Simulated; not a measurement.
Program: an electronic-structure code. Geometries: PBE0-D4/def2-TZVP. ΔE: electronic, gas phase. CCSD(T)/CBS adds triple-zeta CCSD(T) − MP2 to the extrapolated MP2 energy (def2 sets, frozen cores). This one scheme is used for every species. Double bonds are as drawn, so ΔE can hold a change between cis and trans. Functionals use def2-TZVPP. HSE06 is defined as in plane-wave codes. One conformer a species, not always the lowest.

Reaction (formal hydrolysis of a C–N bond): `C/C=C/N` + H₂O → `C/C=C/O` + NH₃

`C/C=C/N`:

Cartesian coordinates in Å:
```
C 0.538 -0.655 -1.492
C -0.328 -0.113 -0.406
C 0.119 0.220 0.804
N -0.648 0.629 1.887
H 0.493 -0.037 -2.395
H 1.582 -0.704 -1.174
H 0.236 -1.666 -1.788
H -1.390 -0.005 -0.621
H 1.177 0.116 1.033
H -1.583 0.925 1.652
H -0.195 1.289 2.499
```

H₂O:

Z-matrix (Å, degrees):
```
O
H 1 0.960
H 1 0.960 2 105.1
```

`C/C=C/O`:

Z-matrix (Å, degrees):
```
C
C 1 1.491
H 1 1.095 2 111.6
H 1 1.092 2 111.1 3 120.2
H 1 1.095 2 111.6 3 -119.6
C 2 1.328 1 123.6 3 -120.2
H 2 1.090 1 117.5 3 59.7
O 6 1.355 2 127.0 1 -180.0
H 6 1.085 2 122.1 1 0.0
H 8 0.963 6 109.0 2 0.0
```

NH₃:

Cartesian coordinates in Å:
```
N 0.017 -0.048 -0.277
H 0.913 0.214 0.114
H -0.631 0.701 -0.064
H -0.299 -0.867 0.227
```

```json
{"level": "revPBE-D4", "ΔE (kcal/mol)": "3.4", "difference from CCSD(T)/CBS": "-0.3"}
{"level": "B97M-V", "ΔE (kcal/mol)": "1.9", "difference from CCSD(T)/CBS": "-1.8"}
{"level": "PBE0-D4", "ΔE (kcal/mol)": "3.4", "difference from CCSD(T)/CBS": "-0.3"}
{"level": "BHLYP-D4", "ΔE (kcal/mol)": "3.1", "difference from CCSD(T)/CBS": "-0.6"}
{"level": "ωB97M-V", "ΔE (kcal/mol)": "2.7", "difference from CCSD(T)/CBS": "-1.0"}
{"level": "B2PLYP", "ΔE (kcal/mol)": "2.8", "difference from CCSD(T)/CBS": "-0.9"}
{"level": "revPBE", "ΔE (kcal/mol)": "2.4", "difference from CCSD(T)/CBS": "-1.3"}
{"level": "PBE0", "ΔE (kcal/mol)": "3.1", "difference from CCSD(T)/CBS": "-0.6"}
{"level": "r2SCANh", "ΔE (kcal/mol)": "2.8", "difference from CCSD(T)/CBS": "-0.9"}
{"level": "HSE06", "ΔE (kcal/mol)": "3.1", "difference from CCSD(T)/CBS": "-0.6"}
{"level": "BHLYP", "ΔE (kcal/mol)": "2.7", "difference from CCSD(T)/CBS": "-1.0"}
{"level": "CAM-B3LYP", "ΔE (kcal/mol)": "2.4", "difference from CCSD(T)/CBS": "-1.3"}
{"level": "LC-ωPBE", "ΔE (kcal/mol)": "2.9", "difference from CCSD(T)/CBS": "-0.8"}
{"level": "HF/def2-TZVPP", "ΔE (kcal/mol)": "2.1", "difference from CCSD(T)/CBS": "-1.6"}
{"level": "CCSD/def2-TZVPP", "ΔE (kcal/mol)": "2.9", "difference from CCSD(T)/CBS": "-0.8"}
{"level": "MP2/CBS(def2)", "ΔE (kcal/mol)": "4.7", "difference from CCSD(T)/CBS": "1.0"}
{"level": "CCSD(T)/CBS", "ΔE (kcal/mol)": "3.7", "difference from CCSD(T)/CBS": "0"}
```

Largest T1 diagnostic among the species: 0.011.

Leaving LDA and LC-ωPBE aside and taking each functional with its dispersion term where it has one, the values, not all of them listed here, spread over 1.6 kcal/mol, from B97M-V to PBE-QIDH. LDA lies +0.8 kcal/mol from PBE without D4. At CCSD(T), def2-SVP lies −1.7 kcal/mol from the extrapolated value and def2-TZVPP −0.8 kcal/mol.

CCSD(T)/CBS has its own doubt, a few kJ/mol and more with outer-core shells, so smaller differences from it don't rank the levels.

Wall-clock times of runs on species here (3 to 11 atoms): revPBE-D4/def2-TZVPP single point (4 runs), 0.2 to 2.5 s each; BHLYP-D4/def2-TZVPP single point (4 runs), 0.25 to 3.2 s each; CCSD(T)/def2-SVP single point (4 runs), 0.15 to 4.2 s each; B97M-V/def2-TZVPP single point (4 runs), 0.55 to 10 s each; PBE0-D4/def2-TZVP relaxation (4 runs), 0.8 to 23 s each; PBE0-D4/def2-TZVP vibrational analysis (4 runs), 0.8 s to 2.4 min each. They ran on 2 threads of various AMD EPYC, Arm Neoverse and Intel Xeon processors (where recorded). Some hosts were shared, and the program was a development build.
